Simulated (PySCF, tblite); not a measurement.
# trifluoroacetaldehyde (C2HF3O): isotopologues and vibrational averages

How do isotopes change the rotational constants and shieldings of trifluoroacetaldehyde (C2HF3O) (`O=CC(F)(F)F`)?

Computed with tblite 0.8.0 (tight binding) and PySCF 2.14.0 (DFT, with response routines of our own); each step states its level. Atoms count from 0 throughout.

## Step 1: The starting structure

7 atoms, charge 0, multiplicity 1; geometry from: force field or distance geometry start.

Bonds of the start (Å): C1–C2 1.43, C1–H6 1.10, C2–F3 1.35, C2–F4 1.39, C2–F5 1.41, O0–C1 1.23.

## Step 2: GFN2-xTB relaxation, lowest of a short conformer search

Job settings and geometry (Å):

```
{"job": {"xc": "GFN2-xTB", "basis": "xTB", "kind": "relax"}, "charge": 0, "multiplicity": 1}
O      1.671100     0.866700    -0.146000
C      0.871800    -0.057400    -0.048800
C     -0.553400     0.024900     0.014300
F     -1.118600    -0.394200     1.167600
F     -1.164100    -0.708500    -0.994600
F     -1.031100     1.332900    -0.192000
H      1.337600    -1.044800     0.091100
```

Command:

```console
$ OMP_NUM_THREADS=1 python ens_run.py task.json out
```

One launch serves the whole session.

Log:

```text
step      E/eV     max force
  0    -625.78121    5.260
  1    -626.04914    5.307
  2    -626.13805    2.384
  3    -626.19060    0.595
  4    -626.19722    0.272
  5    -626.20146    0.226
  6    -626.20280    0.120
  7    -626.20350    0.089
  8    -626.20452    0.150
  9    -626.20534    0.154
 10    -626.20579    0.083
 11    -626.20603    0.061
 12    -626.20627    0.085
 13    -626.20656    0.096
 14    -626.20680    0.073
 15    -626.20690    0.028
 16    -626.20693    0.012
 17    -626.20694    0.010
 18    -626.20694    0.005
 19    -626.20694    0.003
```

The energy fell by 0.426 eV, and the atoms moved 0.06 Å (root mean square).

## Step 3: Tight optimisation and Hessian

Job settings and geometry (Å):

```
{"job": {"xc": "PBE0", "basis": "pcSseg-1", "grid": 2, "temperatures": [100, 350], "kind": "geom"}, "charge": 0, "multiplicity": 1}
O      1.665752     0.888466    -0.156161
C      0.943008    -0.043205    -0.029131
C     -0.604149     0.062086    -0.011211
F     -1.082322    -0.394288     1.155163
F     -1.128865    -0.704452    -0.977650
F     -1.051631     1.300212    -0.181568
H      1.271540    -1.089201     0.092247
```

Log:

```text
step   0  E = -12274.0980328 eV  max force = 0.77389
step   1  E = -12274.1146472 eV  max force = 0.27530
step   2  E = -12274.1158098 eV  max force = 0.08339
step   3  E = -12274.1161344 eV  max force = 0.11575
step   4  E = -12274.1165821 eV  max force = 0.04333
step   5  E = -12274.1166231 eV  max force = 0.00703
step   6  E = -12274.1166263 eV  max force = 0.00114
step   7  E = -12274.1166263 eV  max force = 0.00114
step   8  E = -12274.1166264 eV  max force = 0.00058
harmonic wavenumbers (cm-1): 78.4 253.9 310.7 434.4 529.8 532.2 716.3 860.2 986.5 1215.0 1230.5 1342.0 1408.1 1895.9 2982.4
```

Run time: 4 min. Hardware: 1 thread of Arm Neoverse V1, shared host; peak memory 0.58 GiB.

## Step 4: Displacements along the modes, parent

Job settings and geometry (Å):

```
{"job": {"xc": "PBE0", "basis": "pcSseg-1", "grid": 2, "temperatures": [100, 350], "kind": "vib", "mass_numbers": [16, 12, 12, 19, 19, 19, 1]}, "charge": 0, "multiplicity": 1}
O      1.632074     0.892816    -0.170106
C      0.921081    -0.052979    -0.026651
C     -0.609599     0.063125    -0.011403
F     -1.075489    -0.400043     1.155107
F     -1.119650    -0.698023    -0.987330
F     -1.021563     1.307233    -0.175754
H      1.286479    -1.092511     0.107826
```

Log:

```text
mode    cm-1    km/mol   phi_rrr   E(+)/cm-1  E(-)/cm-1
  1     78.40    13.81      -9.3      28.04      28.09
  2    253.92     6.51      47.5      47.59      44.40
  3    310.74     0.83       1.0      56.76      57.05
  4    434.44     4.49       1.4      78.32      78.10
  5    529.82    16.93      -3.0      95.22      95.56
  6    532.23     1.98      16.9      96.39      95.30
  7    716.32    38.91     -27.2     127.99     129.94
  8    860.20    39.03    -116.4     150.69     159.16
  9    986.51    14.05       1.1     178.82     179.02
 10   1215.01   315.58     -10.7     218.60     219.42
 11   1230.54   212.05    -102.0     217.95     225.07
 12   1342.03   167.81     169.4     247.96     235.81
 13   1408.06    45.02     -58.1     252.07     255.77
 14   1895.86    99.09    -582.6     321.27     363.15
 15   2982.40    46.22    1947.4     612.39     472.90
```

Run time: 3.4 min. Hardware: 1 thread of Arm Neoverse V1, shared host; peak memory 0.58 GiB.

## Step 5: Displacements along the modes, 2H at atom 6

Job settings and geometry (Å):

```
{"job": {"xc": "PBE0", "basis": "pcSseg-1", "grid": 2, "temperatures": [100, 350], "kind": "vib", "mass_numbers": [16, 12, 12, 19, 19, 19, 2]}, "charge": 0, "multiplicity": 1}
O      1.632074     0.892816    -0.170106
C      0.921081    -0.052979    -0.026651
C     -0.609599     0.063125    -0.011403
F     -1.075489    -0.400043     1.155107
F     -1.119650    -0.698023    -0.987330
F     -1.021563     1.307233    -0.175754
H      1.286479    -1.092511     0.107826
```

Log:

```text
mode    cm-1    km/mol   phi_rrr   E(+)/cm-1  E(-)/cm-1
  1     72.69    11.42       8.3      24.72      24.69
  2    251.20     6.58      45.5      47.03      43.97
  3    281.93     0.01       0.9      51.17      51.38
  4    432.06     4.49      -5.4      77.52      78.04
  5    519.01    17.39       5.8      93.72      93.16
  6    525.45     2.63       6.8      94.82      94.41
  7    704.79    36.65      15.7     127.44     126.34
  8    823.94    11.61      98.0     151.96     144.77
  9    866.26     6.61      -0.3     156.38     156.24
 10   1049.88    45.65      49.8     190.80     187.57
 11   1206.95   321.16      -1.2     217.56     217.64
 12   1271.65   256.05      55.2     230.93     226.89
 13   1338.97   150.49     105.8     245.09     237.43
 14   1868.63    83.43    -502.1     319.09     355.14
 15   2216.97    52.09    1130.5     442.42     361.36
```

Run time: 3.4 min. Hardware: 1 thread of Arm Neoverse V1, shared host; peak memory 0.58 GiB.

## Step 6: Vibrational averages by isotopologue

Job settings and geometry (Å):

```
{"job": {"xc": "PBE0", "basis": "pcSseg-1", "grid": 2, "temperatures": [100, 350], "kind": "iso"}, "charge": 0, "multiplicity": 1}
O      1.632074     0.892816    -0.170106
C      0.921081    -0.052979    -0.026651
C     -0.609599     0.063125    -0.011403
F     -1.075489    -0.400043     1.155107
F     -1.119650    -0.698023    -0.987330
F     -1.021563     1.307233    -0.175754
H      1.286479    -1.092511     0.107826
```

Log:

```text
parent
  Be/MHz 5497.027 2999.684 2947.042
  B0/MHz 5464.071 2980.767 2931.416
  ZPE/cm-1 7388.2
  <sigma>(0 K)/ppm -400.503 -5.841 62.540 258.377 258.536 273.369 21.652
2H at atom 6
  Be/MHz 5325.675 2978.634 2877.43
  B0/MHz 5293.99 2959.368 2862.303
  ZPE/cm-1 6715.2
  <sigma>(0 K)/ppm -399.782 -5.556 62.542 258.469 258.605 273.653 21.753
```

Rotational constants (MHz) at equilibrium and in the ground state:

```csv
isotopologue,Be,B0,zero-point change (cm⁻¹)
parent,"5497.0, 2999.7, 2947.0","5464.1, 2980.8, 2931.4",0.0
2H at atom 6,"5325.7, 2978.6, 2877.4","5294.0, 2959.4, 2862.3",-673.0
```

Shieldings of the first species (ppm): at equilibrium, the vibrational parts at 0 K, and the averages:

```csv
atom,equilibrium,anharmonic,harmonic,0 K,100 K,350 K
O0,-383.23,7.94,-25.21,-400.50,-401.70,-406.61
C1,-2.58,1.59,-4.85,-5.84,-6.15,-7.50
C2,64.61,-1.33,-0.74,62.54,62.57,62.47
F3,266.98,-2.13,-6.48,258.38,258.11,256.04
F4,267.09,-2.07,-6.48,258.54,258.39,256.83
F5,282.92,-2.17,-7.38,273.37,272.79,269.19
H6,22.14,0.08,-0.57,21.65,21.63,21.55
```

Isotope effects on the shieldings at 0 K (ppb; positive means more shielded):

```csv
atom,2H at atom 6
O0,721
C1,285
C2,2
F3,92
F4,69
F5,284
H6,101
```

## Step 7: Displacements along the modes

Job settings and geometry (Å):

```
{"job": {"xc": "PBE0", "basis": "pcSseg-1", "grid": 2, "temperatures": [100, 350], "average_masses": true, "kind": "vib", "mass_numbers": [16, 12, 12, 19, 19, 19, 1]}, "charge": 0, "multiplicity": 1}
O      1.632074     0.892816    -0.170106
C      0.921081    -0.052979    -0.026651
C     -0.609599     0.063125    -0.011403
F     -1.075489    -0.400043     1.155107
F     -1.119650    -0.698023    -0.987330
F     -1.021563     1.307233    -0.175754
H      1.286479    -1.092511     0.107826
```

Log:

```text
mode    cm-1    km/mol   phi_rrr   E(+)/cm-1  E(-)/cm-1
  1     78.39    13.80      -9.5      28.04      28.09
  2    253.90     6.51      47.5      47.59      44.40
  3    310.70     0.83       1.2      56.75      57.05
  4    434.40     4.49       1.4      78.32      78.09
  5    529.77    16.94      -3.1      95.20      95.55
  6    532.21     1.97      16.8      96.38      95.30
  7    716.21    38.93     -27.1     127.98     129.92
  8    860.06    38.93    -116.4     150.67     159.13
  9    986.28    14.03       1.2     178.78     178.98
 10   1214.59   315.38     -10.8     218.53     219.35
 11   1230.16   212.03    -102.1     217.88     225.00
 12   1341.53   167.63     169.2     247.86     235.73
 13   1407.82    44.92     -58.0     252.03     255.72
 14   1895.25    99.06    -582.3     321.17     363.03
 15   2982.04    46.18    1947.1     612.31     472.85
```

It took 3.4 min on 1 thread of Arm Neoverse V1, shared host; peak memory 0.61 GiB.

This input is unsound on purpose: average atomic weights in place of isotope masses.

## Step 8: Displacements along the modes

Job settings and geometry (Å):

```
{"job": {"xc": "PBE0", "basis": "pcSseg-1", "grid": 2, "temperatures": [100, 350], "average_masses": true, "kind": "vib", "mass_numbers": [16, 12, 12, 19, 19, 19, 2]}, "charge": 0, "multiplicity": 1}
O      1.632074     0.892816    -0.170106
C      0.921081    -0.052979    -0.026651
C     -0.609599     0.063125    -0.011403
F     -1.075489    -0.400043     1.155107
F     -1.119650    -0.698023    -0.987330
F     -1.021563     1.307233    -0.175754
H      1.286479    -1.092511     0.107826
```

Log:

```text
mode    cm-1    km/mol   phi_rrr   E(+)/cm-1  E(-)/cm-1
  1     72.69    11.42       8.5      24.72      24.68
  2    251.19     6.58      45.5      47.03      43.97
  3    281.92     0.01       1.1      51.17      51.37
  4    432.01     4.49      -5.5      77.52      78.03
  5    518.97    17.40       5.8      93.71      93.16
  6    525.43     2.63       6.8      94.82      94.41
  7    704.69    36.65      15.7     127.42     126.33
  8    823.88    11.58      98.0     151.95     144.76
  9    866.03     6.59      -0.4     156.34     156.20
 10   1049.74    45.60      49.8     190.77     187.55
 11   1206.53   320.93      -1.3     217.48     217.57
 12   1271.22   255.84      55.3     230.86     226.81
 13   1338.47   150.39     105.8     245.00     237.33
 14   1868.10    83.44    -502.1     319.00     355.05
 15   2216.73    52.00    1130.9     442.39     361.31
```

Run time: 3.4 min. Hardware: 1 thread of Arm Neoverse V1, shared host; peak memory 0.61 GiB.

This input is unsound on purpose: average atomic weights in place of isotope masses.

## Step 9: Vibrational averages by isotopologue, second settings

The job, as its differences from that of step 6:

```diff
@@ -1,2 +1,2 @@
-{"job": {"xc": "PBE0", "basis": "pcSseg-1", "grid": 2, "temperatures": [100, 350], "kind": "iso"}, "charge": 0, "multiplicity": 1}
+{"job": {"xc": "PBE0", "basis": "pcSseg-1", "grid": 2, "temperatures": [100, 350], "average_masses": true, "kind": "iso"}, "charge": 0, "multiplicity": 1}
 O      1.632074     0.892816    -0.170106
```

Log:

```text
parent
  Be/MHz 5496.844 2999.152 2946.443
  B0/MHz 5463.896 2980.249 2930.835
  ZPE/cm-1 7386.7
  <sigma>(0 K)/ppm -400.459 -5.836 62.538 258.371 258.533 273.369 21.652
2H at atom 6
  Be/MHz 5325.565 2978.113 2876.881
  B0/MHz 5293.888 2958.862 2861.772
  ZPE/cm-1 6713.8
  <sigma>(0 K)/ppm -399.739 -5.551 62.540 258.462 258.602 273.654 21.753
```

Run time: 6.9 min. Hardware: 1 thread of Arm Neoverse V1, shared host; peak memory 0.61 GiB. This counts the runs that the step sums up.

These settings are unsound on purpose: average atomic weights in place of isotope masses. The values are not to be used.

Rotational constants (MHz) at equilibrium and in the ground state:

```csv
isotopologue,Be,B0,zero-point change (cm⁻¹)
parent,"5496.8, 2999.2, 2946.4","5463.9, 2980.2, 2930.8",0.0
2H at atom 6,"5325.6, 2978.1, 2876.9","5293.9, 2958.9, 2861.8",-672.9
```

Shieldings of the first species (ppm): at equilibrium, the vibrational parts at 0 K, and the averages:

```csv
atom,equilibrium,anharmonic,harmonic,0 K,100 K,350 K
O0,-383.24,7.95,-25.17,-400.46,-401.65,-406.55
C1,-2.58,1.59,-4.85,-5.84,-6.15,-7.50
C2,64.61,-1.33,-0.74,62.54,62.56,62.46
F3,266.98,-2.13,-6.48,258.37,258.11,256.03
F4,267.09,-2.07,-6.48,258.53,258.38,256.82
F5,282.92,-2.16,-7.39,273.37,272.79,269.19
H6,22.14,0.08,-0.57,21.65,21.63,21.55
```

Isotope effects on the shieldings at 0 K (ppb; positive means more shielded):

```csv
atom,2H at atom 6
O0,720
C1,285
C2,3
F3,92
F4,70
F5,285
H6,101
```

## Step 10: Outcome

```
                  quantity                       value
               point group                          Cs
   B0 of the first species  5464.1, 2980.8, 2931.4 MHz
         zero-point energy                   7388 cm⁻¹
zero-point change of σ(O0)                  -17.27 ppm
```

In words: Zero-point motion changes the shielding of O0 most, by -17.27 ppm. The largest secondary isotope effect is 721 ppb on O0, 2 bonds from the change (2H at atom 6). The job flags a low mode; perturbation theory is less sure for low modes.
